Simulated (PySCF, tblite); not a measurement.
# C3H3NS: protonation

Aim: compute the protonation of C3H3NS (`c1cscn1`).

Computed with tblite 0.8.0 and PySCF 2.14.0 and routines of our own; the level stands in each step. Atoms count from 0.

## Step 1: The starting structure

8 atoms, charge 0, multiplicity 1; geometry from: start built from the parent or by distance geometry.

## Step 2: Geometry optimisation with GFN2-xTB

Job settings and geometry (Å):

```
{"job": {"kind": "relax", "xc": "GFN2-xTB", "basis": "xTB"}, "charge": 0, "multiplicity": 1}
C     -0.603800    -0.767600     0.177100
C     -1.005100     0.550400    -0.075600
S      0.429400     1.631200    -0.339700
C      1.415900     0.115500    -0.116500
N      0.672100    -0.966700     0.163500
H     -1.374600    -1.552100     0.367900
H     -2.034800     0.909500    -0.078500
H      2.519100     0.098600    -0.147200
```

Launch:

```sh
OMP_NUM_THREADS=1 python redox_run.py task.json out
```

One launch serves the whole session: the jobs run in the order shown.

Output:

```text
step      E/eV     max force
  0    -383.10613    4.613
  1    -383.46633    1.659
  2    -383.56117    0.856
  3    -383.60997    0.511
  4    -383.62135    0.383
  5    -383.63072    0.317
  6    -383.63397    0.259
  7    -383.63741    0.171
  8    -383.63969    0.132
  9    -383.64138    0.102
 10    -383.64187    0.054
 11    -383.64204    0.033
 12    -383.64213    0.024
 13    -383.64217    0.016
 14    -383.64219    0.010
```

Relaxation path:

| step | energy from step 0 (eV) | largest force (eV/Å) |
| --- | --- | --- |
| 0 | 0.0000 | 4.6134 |
| 1 | -0.3602 | 1.6587 |
| 2 | -0.4550 | 0.8559 |
| 3 | -0.5038 | 0.5107 |
| 4 | -0.5152 | 0.3833 |
| 5 | -0.5246 | 0.3170 |
| 6 | -0.5278 | 0.2588 |
| 7 | -0.5313 | 0.1708 |
| 8 | -0.5336 | 0.1324 |
| 9 | -0.5353 | 0.1017 |
| 10 | -0.5357 | 0.0541 |
| 11 | -0.5359 | 0.0334 |
| 12 | -0.5360 | 0.0241 |
| 13 | -0.5360 | 0.0157 |
| 14 | -0.5361 | 0.0097 |

Close pairs (by a distance rule), those that changed most:

| bond | before (Å) | after (Å) | change (Å) |
| --- | --- | --- | --- |
| C1–S2 | 1.815 | 1.719 | -0.097 |
| S2–C3 | 1.822 | 1.738 | -0.084 |
| C3–N4 | 1.343 | 1.280 | -0.063 |
| C0–N4 | 1.291 | 1.353 | +0.062 |
| C0–C1 | 1.401 | 1.359 | -0.042 |
| C0–H5 | 1.116 | 1.074 | -0.042 |
| C3–H7 | 1.104 | 1.071 | -0.032 |
| C1–H6 | 1.091 | 1.071 | -0.020 |

The final coordinates are the input of the step that follows.

## Step 3: Harmonic vibrations with GFN2-xTB

Job settings and geometry (Å):

```
{"job": {"kind": "ir", "xc": "GFN2-xTB", "basis": "xTB"}, "charge": 0, "multiplicity": 1}
C     -0.627763    -0.739102     0.171587
C     -0.990863     0.548693    -0.064380
S      0.401625     1.521631    -0.325934
C      1.366455     0.095127    -0.092727
N      0.704868    -0.973000     0.151171
H     -1.299855    -1.554504     0.365819
H     -1.971429     0.977131    -0.099622
H      2.435075     0.142850    -0.155044
```

Output:

```text
mode    cm-1     km/mol
  1     432.5      0.33
  2     587.4      9.40
  3     608.1      0.01
  4     736.4      3.60
  5     760.1      5.39
  6     777.3      5.42
  7     831.9      1.97
  8     836.2     66.43
  9     876.4      2.45
 10    1051.2      1.20
 11    1108.4      1.56
 12    1146.7     12.72
 13    1308.2     32.30
 14    1438.2     25.16
 15    1524.5    120.97
 16    3141.1      9.40
 17    3165.0      1.97
 18    3176.8      5.30
ZPE 140.600  H(298)-E 153.589  G(298)-E 69.243 kJ/mol  S 282.90 J/(mol K)
```

Hardware: 1 thread of Arm Neoverse V1, shared host.

The strongest bands and the atoms that carry them (share of the mass-weighted mode):

| cm⁻¹ | km/mol | atoms |
| --- | --- | --- |
| 587 | 9.4 | N4 41 %, C0 22 %, C3 19 %, H5 10 % |
| 777 | 5.4 | H7 81 %, C3 15 % |
| 836 | 66.4 | C3 40 %, C1 20 %, H7 11 % |
| 1147 | 12.7 | H5 39 %, H7 34 % |
| 1308 | 32.3 | C0 34 %, N4 27 %, C1 14 % |
| 1438 | 25.2 | C0 42 %, C1 30 %, N4 12 %, C3 12 % |
| 1524 | 121.0 | N4 38 %, C3 37 %, C0 11 % |
| 3141 | 9.4 | H5 90 % |

## Step 4: Optimising the geometry at PBE0-D3(BJ)/def2-SVP

Settings changed since step 3:

```diff
@@ -1,2 +1,2 @@
-{"job": {"kind": "ir", "xc": "GFN2-xTB", "basis": "xTB"}, "charge": 0, "multiplicity": 1}
+{"job": {"xc": "PBE0", "basis": "def2-SVP", "d3": "d3bj", "grid": 1, "kind": "geom"}, "charge": 0, "multiplicity": 1}
 C     -0.627763    -0.739102     0.171587
```

Output:

```text
step   0  E = -568.46944104  max force = 0.018221
step   1  E = -568.47084759  max force = 0.001520
step   2  E = -568.47085892  max force = 0.000109
optimisation converged
```

It took 6.9 s on 1 thread of Arm Neoverse V1, shared host.

Along the way:

| step | energy from step 0 (eV) | largest force component (eV/Å) |
| --- | --- | --- |
| 0 | 0.0000 | 0.9370 |
| 1 | -0.0383 | 0.0782 |
| 2 | -0.0386 | 0.0056 |

Distances of close pairs at the start and the end, largest changes first:

| bond | before (Å) | after (Å) | change (Å) |
| --- | --- | --- | --- |
| C3–H7 | 1.071 | 1.093 | +0.021 |
| C1–H6 | 1.071 | 1.089 | +0.018 |
| C0–H5 | 1.074 | 1.092 | +0.017 |
| C3–N4 | 1.280 | 1.297 | +0.017 |
| C0–N4 | 1.353 | 1.365 | +0.011 |
| C0–C1 | 1.359 | 1.369 | +0.011 |
| S2–C3 | 1.738 | 1.731 | -0.007 |
| C1–S2 | 1.719 | 1.716 | -0.003 |

The final coordinates are the input of the step that follows.

| at the end point | value |
| --- | --- |
| point group (found at 0.08 Å tolerance) | Cs |
| rotational constants (GHz, main isotopes) | 8.565, 5.504, 3.351 |
| dipole moment (D) | 1.54 |

## Step 5: Harmonic vibrations (C3H3NS): PBE0-D3(BJ)/def2-SVP

Job settings and geometry (Å):

```
{"job": {"xc": "PBE0", "basis": "def2-SVP", "d3": "d3bj", "grid": 2, "kind": "hessian"}, "charge": 0, "multiplicity": 1}
C     -0.629199    -0.740094     0.171462
C     -0.993183     0.558223    -0.067156
S      0.410523     1.511171    -0.324452
C      1.377538     0.094924    -0.091669
N      0.712121    -0.990180     0.154854
H     -1.329999    -1.553892     0.366780
H     -1.992397     0.988872    -0.102987
H      2.466946     0.149358    -0.155900
```

Output:

```text
coarse grid: 7808 points
cycle   1  E = -568.3897834735  dE =  8.666e-01  |g| = 2.906e-01  |ddm| = 3.265e+00
cycle   2  E = -568.3443235837  dE =  4.546e-02  |g| = 5.225e-01  |ddm| = 8.505e-01
cycle   3  E = -568.4124387873  dE = -6.812e-02  |g| = 4.794e-02  |ddm| = 5.756e-01
cycle   4  E = -568.4128912094  dE = -4.524e-04  |g| = 2.368e-02  |ddm| = 7.190e-02
cycle   5  E = -568.4130142657  dE = -1.231e-04  |g| = 9.736e-03  |ddm| = 3.055e-02
cycle   6  E = -568.4130381826  dE = -2.392e-05  |g| = 3.015e-03  |ddm| = 1.218e-02
cycle   7  E = -568.4130406047  dE = -2.422e-06  |g| = 5.987e-04  |ddm| = 3.598e-03
final grid: 72480 points
cycle   8  E = -568.4708366536  dE = -7.239e-06  |g| = 8.223e-03  |ddm| = 2.281e-02
cycle   9  E = -568.4708024171  dE =  3.424e-05  |g| = 1.359e-02  |ddm| = 2.482e-02
cycle  10  E = -568.4708547564  dE = -5.234e-05  |g| = 1.824e-03  |ddm| = 1.721e-02
cycle  11  E = -568.4708555768  dE = -8.204e-07  |g| = 2.400e-04  |ddm| = 1.787e-03
cycle  12  E = -568.4708555921  dE = -1.526e-08  |g| = 4.371e-05  |ddm| = 3.306e-04
cycle  13  E = -568.4708555922  dE = -1.221e-10  |g| = 3.764e-05  |ddm| = 8.117e-05
cycle  14  E = -568.4708555926  dE = -4.098e-10  |g| = 5.480e-06  |ddm| = 4.196e-05
cycle  15  E = -568.4708555926  dE = -8.413e-12  |g| = 1.132e-06  |ddm| = 6.246e-06
converged SCF energy = -568.4708555926

mode    cm-1
  1     484.5
  2     632.2
  3     634.0
  4     742.9
  5     777.7
  6     816.5
  7     885.6
  8     899.3
  9     924.8
 10    1071.9
 11    1168.4
 12    1256.2
 13    1378.6
 14    1487.3
 15    1568.2
 16    3240.9
 17    3244.7
 18    3290.0
ZPE 146.565  H(298)-E 159.143  G(298)-E 75.362 kJ/mol  S 281.00 J/(mol K)
```

Wall time 67 s (1 thread of Arm Neoverse V1, shared host); peak memory 1.3 GiB.

Zero-point energy 146.56 kJ/mol (xTB gave 140.60).

## Step 6: Single point (C₃H₃NS): wB97X-D3(BJ)/def2-TZVP

Geometry: PBE0-D3(BJ)/def2-SVP.

Settings changed since step 5:

```diff
@@ -1,2 +1,2 @@
-{"job": {"xc": "PBE0", "basis": "def2-SVP", "d3": "d3bj", "grid": 2, "kind": "hessian"}, "charge": 0, "multiplicity": 1}
+{"job": {"kind": "sp", "xc": "wB97X", "basis": "def2-TZVP", "d3": "d3bj", "grid": 2}, "charge": 0, "multiplicity": 1}
 C     -0.629199    -0.740094     0.171462
```

Output:

```text
coarse grid: 7808 points
cycle   1  E = -569.1791308739  dE =  1.100e+00  |g| = 3.586e-01  |ddm| = 2.363e+00
cycle   2  E = -569.1897180627  dE = -1.059e-02  |g| = 3.668e-01  |ddm| = 4.207e-01
cycle   3  E = -569.2159723843  dE = -2.625e-02  |g| = 4.845e-02  |ddm| = 2.065e-01
cycle   4  E = -569.2166387818  dE = -6.664e-04  |g| = 2.370e-02  |ddm| = 8.252e-02
cycle   5  E = -569.2168016914  dE = -1.629e-04  |g| = 8.062e-03  |ddm| = 3.408e-02
cycle   6  E = -569.2168260584  dE = -2.437e-05  |g| = 1.987e-03  |ddm| = 1.563e-02
cycle   7  E = -569.2168282894  dE = -2.231e-06  |g| = 1.266e-03  |ddm| = 5.896e-03
final grid: 72480 points
cycle   8  E = -569.2082084956  dE = -3.056e-05  |g| = 2.842e-03  |ddm| = 2.849e-02
cycle   9  E = -569.2082088910  dE = -3.955e-07  |g| = 2.664e-03  |ddm| = 4.247e-03
cycle  10  E = -569.2082104899  dE = -1.599e-06  |g| = 3.576e-04  |ddm| = 1.938e-03
cycle  11  E = -569.2082105193  dE = -2.935e-08  |g| = 2.367e-04  |ddm| = 4.871e-04
cycle  12  E = -569.2082105321  dE = -1.281e-08  |g| = 3.396e-05  |ddm| = 1.646e-04
cycle  13  E = -569.2082105327  dE = -5.521e-10  |g| = 1.581e-05  |ddm| = 6.719e-05
converged SCF energy = -569.2082105327
```

It took 8.8 s on 1 thread of Arm Neoverse V1, shared host; peak memory 0.62 GiB.

Orbitals, density, ELF and potential are computed afterwards from the orbital file.

Frontier orbitals at wB97X/def2-TZVP, with the share of their density that lies nearest to each atom:

| orbital | energy (eV) | lies on |
| --- | --- | --- |
| HOMO | -9.60 | C0, C1, C3 about 25 % each; S2 14 % |
| LUMO | 1.25 | C3 25 %; S2 23 %; C1 18 % |

ELF in a plane through or near 8 of the atoms.

Values, 10 rows by 14 columns:
```
0.00 0.00 0.00 0.00 0.00 0.00 0.00 0.00 0.00 0.00 0.00 0.00 0.00 0.00
0.00 0.00 0.00 0.00 0.05 0.52 0.69 0.35 0.02 0.00 0.00 0.00 0.00 0.00
0.00 0.00 0.00 0.00 0.27 0.88 0.92 0.71 0.06 0.20 0.37 0.01 0.00 0.00
0.00 0.00 0.00 0.01 0.09 0.56 0.60 0.47 0.53 0.99 0.99 0.48 0.00 0.00
0.00 0.00 0.52 0.97 0.73 0.78 0.67 0.62 0.63 0.91 0.92 0.26 0.00 0.00
0.00 0.00 0.84 1.00 0.97 0.43 0.52 0.36 0.86 0.24 0.03 0.00 0.00 0.00
0.00 0.00 0.07 0.45 0.13 0.70 0.77 0.82 0.37 0.93 0.44 0.00 0.00 0.00
0.00 0.00 0.00 0.00 0.21 0.92 0.93 0.20 0.79 1.00 0.89 0.00 0.00 0.00
0.00 0.00 0.00 0.00 0.04 0.54 0.54 0.02 0.04 0.49 0.03 0.00 0.00 0.00
0.00 0.00 0.00 0.00 0.00 0.00 0.00 0.00 0.00 0.00 0.00 0.00 0.00 0.00
```
The map spans 10.1 Å across and 8.2 Å up, centred on the molecule. Atoms in the plane (x, y in Å): C0 (0.7, -0.7), C1 (1.0, 0.6), S2 (-0.5, 1.5), C3 (-1.4, 0.0), N4 (-0.6, -1.1), H5 (1.4, -1.5), H6 (1.9, 1.1), H7 (-2.5, 0.0).

On the surface of density 0.002 e/bohr³ the electrostatic potential runs from -1.62 V near N4 to 1.36 V near H6.

## Step 7: Relaxing the molecule with GFN2-xTB

This step treats C3H4NS+, `c1c[s+]c[nH]1`.

Job settings and geometry (Å):

```
{"job": {"kind": "relax", "xc": "GFN2-xTB", "basis": "xTB"}, "charge": 1, "multiplicity": 1}
C     -0.613000    -0.746200     0.166200
C     -1.003900     0.566900    -0.090200
S      0.428000     1.503600    -0.321300
C      1.375000     0.109500    -0.112300
N      0.708900    -0.994000     0.166200
H     -1.341000    -1.555600     0.358000
H     -1.992000     0.994700    -0.114000
H      2.478400     0.158400    -0.150900
H      1.246900    -1.881800     0.303100
```

Output:

```text
step      E/eV     max force
  0    -385.73437    2.359
  1    -385.85443    1.197
  2    -385.89355    0.845
  3    -385.93143    0.430
  4    -385.93757    0.268
  5    -385.94204    0.210
  6    -385.94379    0.142
  7    -385.94522    0.135
  8    -385.94623    0.101
  9    -385.94701    0.077
 10    -385.94728    0.037
 11    -385.94734    0.017
 12    -385.94735    0.010
 13    -385.94736    0.007
```

Relaxation path:

| step | energy from step 0 (eV) | largest force (eV/Å) |
| --- | --- | --- |
| 0 | 0.0000 | 2.3593 |
| 1 | -0.1201 | 1.1966 |
| 2 | -0.1592 | 0.8450 |
| 3 | -0.1971 | 0.4300 |
| 4 | -0.2032 | 0.2677 |
| 5 | -0.2077 | 0.2098 |
| 6 | -0.2094 | 0.1422 |
| 7 | -0.2108 | 0.1348 |
| 8 | -0.2119 | 0.1009 |
| 9 | -0.2126 | 0.0766 |
| 10 | -0.2129 | 0.0367 |
| 11 | -0.2130 | 0.0171 |
| 12 | -0.2130 | 0.0104 |
| 13 | -0.2130 | 0.0073 |

Distances of close pairs at the start and the end, largest changes first:

| bond | before (Å) | after (Å) | change (Å) |
| --- | --- | --- | --- |
| C0–C1 | 1.394 | 1.355 | -0.039 |
| N4–H8 | 1.047 | 1.016 | -0.031 |
| C0–H5 | 1.105 | 1.075 | -0.030 |
| C3–H7 | 1.105 | 1.075 | -0.030 |
| S2–C3 | 1.698 | 1.684 | -0.015 |
| C0–N4 | 1.345 | 1.358 | +0.014 |
| C1–S2 | 1.727 | 1.717 | -0.010 |
| C3–N4 | 1.319 | 1.324 | +0.005 |

The final coordinates are the input of the step that follows.

## Step 8: Vibrational analysis with GFN2-xTB

Job settings and geometry (Å):

```
{"job": {"kind": "ir", "xc": "GFN2-xTB", "basis": "xTB"}, "charge": 1, "multiplicity": 1}
C     -0.637003    -0.756578     0.167661
C     -0.969930     0.534653    -0.073559
S      0.429246     1.496597    -0.328361
C      1.407749     0.144875    -0.104318
N      0.707366    -0.950665     0.145067
H     -1.310095    -1.572366     0.360355
H     -1.954826     0.957665    -0.112332
H      2.481880     0.160092    -0.155584
H      1.132936    -1.858875     0.305998
```

Output:

```text
mode    cm-1     km/mol
  1     432.9      1.16
  2     551.6      0.00
  3     608.0      3.95
  4     730.4    132.77
  5     754.3      9.61
  6     775.6      2.54
  7     801.4     20.82
  8     834.3      3.66
  9     863.2      3.68
 10     898.2     12.39
 11    1051.1      3.49
 12    1092.7      6.77
 13    1122.5      1.41
 14    1195.6     26.51
 15    1331.1     20.56
 16    1426.0     24.16
 17    1502.8     14.28
 18    3134.4     52.55
 19    3143.0     23.61
 20    3170.5     34.81
 21    3356.3    148.47
ZPE 172.117  H(298)-E 185.401  G(298)-E 100.513 kJ/mol  S 284.72 J/(mol K)
```

Hardware: 1 thread of Arm Neoverse V1, shared host.

Which atoms move in the most intense modes:

| cm⁻¹ | km/mol | atoms |
| --- | --- | --- |
| 730 | 132.8 | H8 69 %, H7 15 %, N4 13 % |
| 801 | 20.8 | H6 71 %, C1 12 % |
| 1196 | 26.5 | H8 43 %, H5 14 %, C1 11 % |
| 1426 | 24.2 | N4 47 %, C3 30 %, C0 14 % |
| 3134 | 52.5 | H7 90 % |
| 3143 | 23.6 | H5 84 % |
| 3170 | 34.8 | H6 86 % |
| 3356 | 148.5 | H8 93 % |

## Step 9: Optimising the geometry at PBE0-D3(BJ)/def2-SVP

This step treats C₃H₄NS+, `c1c[s+]c[nH]1`.

Settings changed since step 8:

```diff
@@ -1,2 +1,2 @@
-{"job": {"kind": "ir", "xc": "GFN2-xTB", "basis": "xTB"}, "charge": 1, "multiplicity": 1}
+{"job": {"xc": "PBE0", "basis": "def2-SVP", "d3": "d3bj", "grid": 1, "kind": "geom"}, "charge": 1, "multiplicity": 1}
 C     -0.637003    -0.756578     0.167661
```

Output:

```text
step   0  E = -568.82841625  max force = 0.012147
step   1  E = -568.82942434  max force = 0.001589
step   2  E = -568.82943664  max force = 0.000189
optimisation converged
```

Run time: 7.7 s. Hardware: 1 thread of Arm Neoverse V1, shared host.

Step by step:

| step | energy from step 0 (eV) | largest force component (eV/Å) |
| --- | --- | --- |
| 0 | 0.0000 | 0.6246 |
| 1 | -0.0274 | 0.0817 |
| 2 | -0.0278 | 0.0097 |

Distances of close pairs at the start and the end, largest changes first:

| bond | before (Å) | after (Å) | change (Å) |
| --- | --- | --- | --- |
| C1–H6 | 1.073 | 1.091 | +0.018 |
| C3–H7 | 1.075 | 1.092 | +0.016 |
| C0–H5 | 1.075 | 1.090 | +0.015 |
| C0–N4 | 1.358 | 1.372 | +0.014 |
| C0–C1 | 1.355 | 1.360 | +0.005 |
| N4–H8 | 1.016 | 1.021 | +0.005 |
| S2–C3 | 1.684 | 1.681 | -0.003 |
| C3–N4 | 1.324 | 1.325 | +0.001 |

The end geometry stands in the next job.

| at the end point | value |
| --- | --- |
| point group (found at 0.08 Å tolerance) | Cs |
| rotational constants (GHz, main isotopes) | 8.270, 5.377, 3.258 |

## Step 10: Harmonic vibrations (C₃H₄NS+, c1c[s+]c[nH]1): PBE0-D3(BJ)/def2-SVP

Job settings and geometry (Å):

```
{"job": {"xc": "PBE0", "basis": "def2-SVP", "d3": "d3bj", "grid": 2, "kind": "hessian"}, "charge": 1, "multiplicity": 1}
C     -0.654184    -0.755523     0.170574
C     -0.972991     0.542987    -0.080596
S      0.441458     1.483657    -0.336267
C      1.420843     0.137426    -0.104310
N      0.704121    -0.947990     0.149310
H     -1.329609    -1.587225     0.370379
H     -1.966711     0.989835    -0.127318
H      2.511536     0.143187    -0.154139
H      1.136089    -1.857951     0.315985
```

Output:

```text
coarse grid: 8424 points
cycle   1  E = -568.7510848545  dE =  1.229e+00  |g| = 2.592e-01  |ddm| = 3.325e+00
cycle   2  E = -568.7249180077  dE =  2.617e-02  |g| = 4.171e-01  |ddm| = 7.181e-01
cycle   3  E = -568.7719002671  dE = -4.698e-02  |g| = 6.138e-02  |ddm| = 4.374e-01
cycle   4  E = -568.7727986654  dE = -8.984e-04  |g| = 2.233e-02  |ddm| = 8.392e-02
cycle   5  E = -568.7729149615  dE = -1.163e-04  |g| = 7.607e-03  |ddm| = 2.638e-02
cycle   6  E = -568.7729269248  dE = -1.196e-05  |g| = 1.857e-03  |ddm| = 6.569e-03
cycle   7  E = -568.7729277331  dE = -8.083e-07  |g| = 5.745e-04  |ddm| = 2.558e-03
final grid: 77856 points
cycle   8  E = -568.8294103783  dE = -9.441e-06  |g| = 8.896e-03  |ddm| = 2.409e-02
cycle   9  E = -568.8293747492  dE =  3.563e-05  |g| = 1.436e-02  |ddm| = 2.408e-02
cycle  10  E = -568.8294315445  dE = -5.680e-05  |g| = 1.326e-03  |ddm| = 1.617e-02
cycle  11  E = -568.8294319824  dE = -4.379e-07  |g| = 3.002e-04  |ddm| = 1.379e-03
cycle  12  E = -568.8294320049  dE = -2.255e-08  |g| = 9.094e-05  |ddm| = 3.732e-04
cycle  13  E = -568.8294320065  dE = -1.569e-09  |g| = 4.025e-05  |ddm| = 1.055e-04
cycle  14  E = -568.8294320070  dE = -4.843e-10  |g| = 8.770e-06  |ddm| = 5.464e-05
cycle  15  E = -568.8294320070  dE = -1.296e-11  |g| = 3.244e-06  |ddm| = 1.012e-05
converged SCF energy = -568.8294320070

mode    cm-1
  1     478.5
  2     605.5
  3     648.2
  4     739.2
  5     763.8
  6     797.3
  7     879.2
  8     899.9
  9     924.0
 10     939.2
 11    1086.8
 12    1129.3
 13    1200.8
 14    1308.3
 15    1465.3
 16    1510.3
 17    1619.4
 18    3275.7
 19    3276.2
 20    3292.4
 21    3586.3
ZPE 181.985  H(298)-E 194.781  G(298)-E 110.571 kJ/mol  S 282.44 J/(mol K)
```

Wall time 80 s (1 thread of Arm Neoverse V1, shared host); peak memory 1.4 GiB.

Zero-point energy 181.99 kJ/mol (xTB gave 172.12).

## Step 11: Single point (C₃H₄NS+, c1c[s+]c[nH]1): wB97X-D3(BJ)/def2-TZVP

Geometry: PBE0-D3(BJ)/def2-SVP.

Settings changed since step 10:

```diff
@@ -1,2 +1,2 @@
-{"job": {"xc": "PBE0", "basis": "def2-SVP", "d3": "d3bj", "grid": 2, "kind": "hessian"}, "charge": 1, "multiplicity": 1}
+{"job": {"kind": "sp", "xc": "wB97X", "basis": "def2-TZVP", "d3": "d3bj", "grid": 2}, "charge": 1, "multiplicity": 1}
 C     -0.654184    -0.755523     0.170574
```

Output:

```text
coarse grid: 8424 points
cycle   1  E = -569.5166096036  dE =  1.537e+00  |g| = 4.238e-01  |ddm| = 2.407e+00
cycle   2  E = -569.5422765521  dE = -2.567e-02  |g| = 3.922e-01  |ddm| = 5.952e-01
cycle   3  E = -569.5771060622  dE = -3.483e-02  |g| = 6.500e-02  |ddm| = 2.430e-01
cycle   4  E = -569.5780007721  dE = -8.947e-04  |g| = 2.716e-02  |ddm| = 8.255e-02
cycle   5  E = -569.5781754874  dE = -1.747e-04  |g| = 7.756e-03  |ddm| = 2.621e-02
cycle   6  E = -569.5781906352  dE = -1.515e-05  |g| = 1.962e-03  |ddm| = 8.003e-03
cycle   7  E = -569.5781919601  dE = -1.325e-06  |g| = 6.120e-04  |ddm| = 2.948e-03
final grid: 77856 points
cycle   8  E = -569.5683698027  dE = -3.518e-05  |g| = 3.147e-03  |ddm| = 2.935e-02
cycle   9  E = -569.5683704588  dE = -6.561e-07  |g| = 2.925e-03  |ddm| = 3.811e-03
cycle  10  E = -569.5683722316  dE = -1.773e-06  |g| = 2.915e-04  |ddm| = 1.838e-03
cycle  11  E = -569.5683722562  dE = -2.469e-08  |g| = 2.426e-04  |ddm| = 3.809e-04
cycle  12  E = -569.5683722699  dE = -1.370e-08  |g| = 4.108e-05  |ddm| = 1.525e-04
cycle  13  E = -569.5683722711  dE = -1.162e-09  |g| = 1.596e-05  |ddm| = 7.409e-05
converged SCF energy = -569.5683722711
```

It took 6.8 s on 1 thread of Arm Neoverse V1, shared host; peak memory 0.62 GiB.

## Step 12: Optimising the geometry with GFN2-xTB

This step treats C₃H₄NS+, `c1c[sH+]cn1`.

Job settings and geometry (Å):

```
{"job": {"kind": "relax", "xc": "GFN2-xTB", "basis": "xTB"}, "charge": 1, "multiplicity": 1}
C     -0.613000    -0.746200     0.166200
C     -1.003900     0.566900    -0.090200
S      0.428000     1.503600    -0.321300
C      1.375000     0.109500    -0.112300
N      0.708900    -0.994000     0.166200
H     -1.341000    -1.555600     0.358000
H     -1.992000     0.994700    -0.114000
H      2.478400     0.158400    -0.150900
H      0.533400     2.236200     0.838700
```

Output:

```text
step      E/eV     max force
  0    -383.24234    4.570
  1    -383.67536    1.730
  2    -383.75101    1.252
  3    -383.78859    0.494
  4    -383.80304    0.450
  5    -383.81157    0.274
  6    -383.81795    0.217
  7    -383.82514    0.260
  8    -383.82986    0.184
  9    -383.83206    0.118
 10    -383.83310    0.100
 11    -383.83390    0.090
 12    -383.83462    0.083
 13    -383.83536    0.079
 14    -383.83609    0.067
 15    -383.83677    0.095
 16    -383.83738    0.089
 17    -383.83792    0.082
 18    -383.83834    0.063
 19    -383.83859    0.047
 20    -383.83872    0.036
 21    -383.83881    0.029
 22    -383.83889    0.033
 23    -383.83895    0.028
 24    -383.83899    0.018
 25    -383.83903    0.016
 26    -383.83907    0.017
 27    -383.83909    0.016
 28    -383.83911    0.012
 29    -383.83912    0.009
```

Along the way:

| step | energy from step 0 (eV) | largest force (eV/Å) |
| --- | --- | --- |
| 0 | 0.0000 | 4.5701 |
| 1 | -0.4330 | 1.7295 |
| 2 | -0.5087 | 1.2520 |
| 3 | -0.5462 | 0.4940 |
| 4 | -0.5607 | 0.4498 |
| 5 | -0.5692 | 0.2738 |
| 6 | -0.5756 | 0.2167 |
| 7 | -0.5828 | 0.2604 |
| 8 | -0.5875 | 0.1839 |
| 9 | -0.5897 | 0.1178 |
| 10 | -0.5908 | 0.0997 |
| 11 | -0.5916 | 0.0899 |
| 12 | -0.5923 | 0.0833 |
| 13 | -0.5930 | 0.0794 |
| 14 | -0.5938 | 0.0669 |
| 15 | -0.5944 | 0.0951 |
| 16 | -0.5950 | 0.0886 |
| 17 | -0.5956 | 0.0824 |
| 18 | -0.5960 | 0.0627 |
| 19 | -0.5962 | 0.0474 |
| 20 | -0.5964 | 0.0363 |
| 21 | -0.5965 | 0.0292 |
| 22 | -0.5965 | 0.0325 |
| 23 | -0.5966 | 0.0282 |
| 24 | -0.5967 | 0.0183 |
| 25 | -0.5967 | 0.0158 |
| 26 | -0.5967 | 0.0166 |
| 27 | -0.5967 | 0.0163 |
| 28 | -0.5968 | 0.0124 |
| 29 | -0.5968 | 0.0086 |

Close pairs (by a distance rule), those that changed most:

| bond | before (Å) | after (Å) | change (Å) |
| --- | --- | --- | --- |
| S2–C3 | 1.698 | 1.914 | +0.216 |
| C3–N4 | 1.319 | 1.233 | -0.086 |
| C1–S2 | 1.727 | 1.786 | +0.059 |
| C0–C1 | 1.394 | 1.341 | -0.053 |
| C3–H7 | 1.105 | 1.072 | -0.033 |
| C0–N4 | 1.345 | 1.377 | +0.032 |
| C0–H5 | 1.105 | 1.078 | -0.027 |
| S2–H8 | 1.376 | 1.357 | -0.019 |

The final coordinates are the input of the step that follows.

(Part 1 of 2 ends here.)
